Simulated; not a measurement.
Two isomers of C3H4FNO: A = `C=C(F)C(=N)O`, B = `C=N/C(O)=C/F`.

Gas-phase electronic energies from the program, PBE0-D4/def2-TZVP geometries. CCSD(T)/CBS adds triple-zeta CCSD(T) − MP2 to the extrapolated MP2 energy (def2 sets, frozen cores). DFT in def2-TZVPP. B3LYP here is the variant with VWN-RPA as its local correlation; programs differ in this. One conformer a species, not always the lowest.

Problem. Which is lower in electronic energy at CCSD(T)/CBS, and by how much? (Estimate.)

Solution. The calculation gave: A, by 20.0 kcal/mol.

Problem. Give E(B) − E(A) in kcal/mol with HF/def2-TZVPP, B3LYP, PBE0-D4, PBE-D4, r2SCAN-D4, MP2/def2-TZVPP, CCSD/def2-TZVPP. (An estimate is asked.)

Solution. The program gave: HF/def2-TZVPP 20.6, B3LYP 18.9, PBE0-D4 19.7, PBE-D4 18.7, r2SCAN-D4 20.7, MP2/def2-TZVPP 21.3, CCSD/def2-TZVPP 20.4. None reverses the order clearly.

Largest T1 diagnostic: 0.014.

From PBE to PBE0 (25 % exact exchange), in def2-TZVPP and without D4, E(B) − E(A) moves by +1.0 kcal/mol.

Wall-clock times of runs on species here (10 atoms): PBE-D4/def2-TZVPP single point (2 runs), 1.8 to 2.3 s each; CCSD(T)/def2-TZVPP single point (2 runs), 2.5 to 3.3 min each. They ran on 4 threads of Arm Neoverse V1 or Arm Neoverse V2. The hosts were shared with other jobs. The program was a development build.
